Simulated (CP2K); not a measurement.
# C3H8O (1-propanol): DFTB2

Aim: the vertical ionisation energy of C3H8O (1-propanol) at DFTB2, from 2 runs. 

The calculation is run with CP2K 2026.2.

## Step 1: The molecule

The species is C3H8O (12 atoms), meant as a singlet with charge 0. As SMILES, `CCCO`. Geometry: relaxed at PBE0-D4/def2-TZVP. This is one conformer, not always the lowest.

Bond lengths: C1–C2 1.519 Å, C2–C3 1.516 Å, C3–O4 1.412 Å, C1–H5 1.094 Å, C1–H6 1.092 Å, C1–H7 1.093 Å, C2–H8 1.097 Å, C2–H9 1.094 Å, C3–H10 1.101 Å, C3–H11 1.094 Å, O4–H12 0.961 Å. Some angles: C1–C2–C3 112.3°, C2–C3–O4 113.3°, C1–C2–H8 109.7°, C1–C2–H9 110.5°, C3–C2–H8 109.0°, C3–C2–H9 108.6°, C2–C1–H5 111.3°, C2–C1–H6 111.4°, C2–C1–H7 111.1°, C2–C3–H10 109.8°.

## Step 2: The energy at DFTB2

Contents of run.inp:

```
&GLOBAL
 PROJECT_NAME run
 RUN_TYPE ENERGY
 PRINT_LEVEL MEDIUM
&END

&FORCE_EVAL
 METHOD Quickstep
 &DFT
  ! Quickstep
  &QS
   METHOD DFTB
   EPS_DEFAULT 1.0E-10
   &DFTB
    SELF_CONSISTENT T
    &PARAMETER
     PARAM_FILE_PATH DFTB/scc
     PARAM_FILE_NAME scc_parameter
     UFF_FORCE_FIELD uff_table
    &END
   &END
  &END
  &POISSON
   PERIODIC NONE
   POISSON_SOLVER ANALYTIC
  &END
  ! SCF settings
  &SCF
   SCF_GUESS ATOMIC
   EPS_SCF 1.0E-06
   MAX_SCF 50
   &OT
    MINIMIZER CG
    PRECONDITIONER FULL_ALL
   &END
   &OUTER_SCF
    EPS_SCF 1.0E-06
    MAX_SCF 10
   &END
  &END
  &PRINT
   &MOMENTS
    PERIODIC F
    REFERENCE COM
    MAX_MOMENT 1
   &END
   &MO_CUBES
    NLUMO 3
    NHOMO -1
    WRITE_CUBE F
   &END
   &HIRSHFELD OFF
   &END
  &END
 &END
 &SUBSYS
  &CELL
   ABC 11.3 12.1 10.5
   PERIODIC NONE
  &END
  &COORD
   UNIT bohr
   C     -1.8313336     2.1527760    -0.4733764
   C     -0.3059467     0.2150508     0.9955077
   C      1.5157493    -1.2302117    -0.6774668
   O      3.0286641    -2.9695156     0.6649946
   H     -2.9406028     1.2587466    -1.9702285
   H     -3.1422366     3.1673700     0.7543787
   H     -0.5980983     3.5517403    -1.3632484
   H     -1.5868030    -1.1298672     1.9182610
   H      0.7713862     1.1325129     2.5038871
   H      0.4677072    -2.1780983    -2.2034207
   H      2.8359120     0.0805023    -1.5779213
   H      1.9313001    -4.1551298     1.4928836
  &END
  &TOPOLOGY
   &CENTER_COORDINATES
   &END
  &END
 &END
&END
```

Launch:

```sh
OMP_NUM_THREADS=1 cp2k.psmp -i run.inp > run.out 2>&1
```

What it wrote:

```text
CP2K| version string:                                       CP2K version 2026.2
[...]
 GLOBAL| Method name                                                        CP2K
[...]
 GLOBAL| Run type                                                         ENERGY
[...]
                             - Atoms:                                         12
[...]
                             - Spherical basis functions:                     24
[...]
 Number of electrons:                                                         26
[...]
     1 OT CG       0.15E+00    0.0     0.39491697        -8.0556099272 -8.06E+00
[...]
    21 OT CG       0.63E-01    0.0     0.00000091       -11.4838484738 -3.81E-11
  *** SCF run converged in    21 steps ***
[...]
 TB_DIPOLE| Moment [Debye]         -1.33624787       0.01009931       0.06672464
 TB_DIPOLE| Derivative [a.u.]       0.00000000       0.00000000       0.00000000
 *** WARNING in qs_scf_post_tb.F:608 :: Printing of MO cube files not ***
 *** implemented for TB methods.                                      ***
 ENERGY| Total FORCE_EVAL ( QS ) energy [hartree]            -11.483848473820622
[...]
```

Wall time 0.48 s (1 thread of Arm Neoverse V1, shared host).

## Step 3: The doublet cation

Contents of qs.inp:

```
&GLOBAL
  PROJECT_NAME qs
  RUN_TYPE ENERGY
  PRINT_LEVEL MEDIUM
&END GLOBAL

&FORCE_EVAL
  METHOD Quickstep
  &DFT
    CHARGE 1
    MULTIPLICITY 2
    UKS T
    &QS
      METHOD DFTB
      EPS_DEFAULT 1.0E-10
      &DFTB
        SELF_CONSISTENT T
        &PARAMETER
          PARAM_FILE_PATH DFTB/scc
          PARAM_FILE_NAME scc_parameter
          UFF_FORCE_FIELD uff_table
        &END PARAMETER
      &END DFTB
    &END QS
    &POISSON
      PERIODIC NONE
      POISSON_SOLVER ANALYTIC
    &END POISSON
    ! self-consistent field
    &SCF
      SCF_GUESS ATOMIC
      EPS_SCF 1.0E-06
      MAX_SCF 50
      &OT ON
        MINIMIZER CG
        PRECONDITIONER FULL_ALL
      &END OT
      &OUTER_SCF
        EPS_SCF 1.0E-06
        MAX_SCF 10
      &END OUTER_SCF
    &END SCF
    &PRINT
      &MOMENTS
        PERIODIC F
        REFERENCE COM
        MAX_MOMENT 1
      &END MOMENTS
      &MO_CUBES
        NLUMO 3
        NHOMO -1
        WRITE_CUBE F
      &END MO_CUBES
      &HIRSHFELD OFF
      &END HIRSHFELD
    &END PRINT
  &END DFT
  &SUBSYS
    ! vacuum box
    &CELL
      ABC [angstrom] 11.3 12.1 10.5
      PERIODIC NONE
    &END CELL
    &COORD
      UNIT bohr
      C     -1.8313336     2.1527760    -0.4733764
      C     -0.3059467     0.2150508     0.9955077
      C      1.5157493    -1.2302117    -0.6774668
      O      3.0286641    -2.9695156     0.6649946
      H     -2.9406028     1.2587466    -1.9702285
      H     -3.1422366     3.1673700     0.7543787
      H     -0.5980983     3.5517403    -1.3632484
      H     -1.5868030    -1.1298672     1.9182610
      H      0.7713862     1.1325129     2.5038871
      H      0.4677072    -2.1780983    -2.2034207
      H      2.8359120     0.0805023    -1.5779213
      H      1.9313001    -4.1551298     1.4928836
    &END COORD
    &TOPOLOGY
      &CENTER_COORDINATES
      &END CENTER_COORDINATES
    &END TOPOLOGY
  &END SUBSYS
&END FORCE_EVAL
```

Launch:

```sh
OMP_NUM_THREADS=1 cp2k.psmp -i qs.inp > qs.out 2>&1
```

What it wrote:

```text
CP2K| version string:                                       CP2K version 2026.2
[...]
 GLOBAL| Method name                                                        CP2K
[...]
 GLOBAL| Run type                                                         ENERGY
[...]
                             - Atoms:                                         12
[...]
                             - Spherical basis functions:                     24
[...]
 Number of electrons:                                                         13
[...]
     1 OT CG       0.15E+00    0.0     0.20303524        -8.0897508817 -8.09E+00
[...]
     5 OT CG       0.61E+00    0.0     0.00000093       -11.1092046523 -2.72E-10
  *** SCF run converged in     5 steps ***
[...]
 TB_DIPOLE| Moment [Debye]         -1.30690069      -0.57439012      -0.07535031
 TB_DIPOLE| Derivative [a.u.]       0.00000000       0.00000000       0.00000000
 *** WARNING in qs_scf_post_tb.F:608 :: Printing of MO cube files not ***
 *** implemented for TB methods.                                      ***
 ENERGY| Total FORCE_EVAL ( QS ) energy [hartree]            -11.109204652279509
[...]
```

Wall time 1.4 s (1 thread of Arm Neoverse V1, shared host).

## Step 4: Results

At DFTB2:

```
                                                quantity         value
                             singlet C3H8O: total energy  -11.48385 Eh
singlet C3H8O: dipole moment (from atomic charges alone)        1.34 D
                            doublet cation: total energy  -11.10920 Eh
      vertical ionisation energy (to the doublet cation)     10.195 eV
```

What this shows: Removing an electron at fixed nuclei costs 10.19 eV (984 kJ/mol). The dipole (singlet C3H8O) comes from point charges on the atoms alone, without atomic dipoles, so it is partial.
